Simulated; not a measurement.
Compare A (`C=C1OC1(C)C`) with its isomer B (`C=C=C(C)OC`).

Gas-phase electronic energies from the program, PBE0-D4/def2-TZVP geometries. CCSD(T)/CBS adds triple-zeta CCSD(T) − MP2 to the extrapolated MP2 energy (def2 sets, frozen cores). Functionals use def2-TZVPP. B3LYP here is the variant with VWN-RPA as its local correlation; programs differ in this. One conformer a species, not always the lowest.

Question: Which is lower in electronic energy at CCSD(T)/CBS, and by how much? (An estimate is asked.)

Answer: The calculation gave: A, by 13.7 kcal/mol.

Question: Give E(B) − E(A) in kcal/mol with HF/def2-TZVPP, B3LYP, PBE0-D4, PBE-D4, CCSD(T)/def2-TZVPP, r2SCAN-D4, MP2/def2-TZVPP. (Estimate.)

Answer: The calculation gave: HF/def2-TZVPP 9.5, B3LYP 10.7, PBE0-D4 16.2, PBE-D4 15.5, CCSD(T)/def2-TZVPP 13.7, r2SCAN-D4 15.6, MP2/def2-TZVPP 16.8. None reverses the order clearly.

Largest T1 diagnostic: 0.012.

In def2-TZVPP, CCSD(T) changes the Hartree–Fock value by +4.1 kcal/mol (the triples alone add +0.4 kcal/mol) and MP2 changes it by +7.3 kcal/mol.

Wall-clock times of runs on species here (14 atoms): PBE-D4/def2-TZVPP single point (2 runs), 2.6 to 3.6 s each; CCSD(T)/def2-TZVPP single point (2 runs), 9.2 to 21 min each. They ran on 4 threads of Arm Neoverse V1 or Intel Xeon Platinum 8488C. The hosts were shared, and the program was a development build.
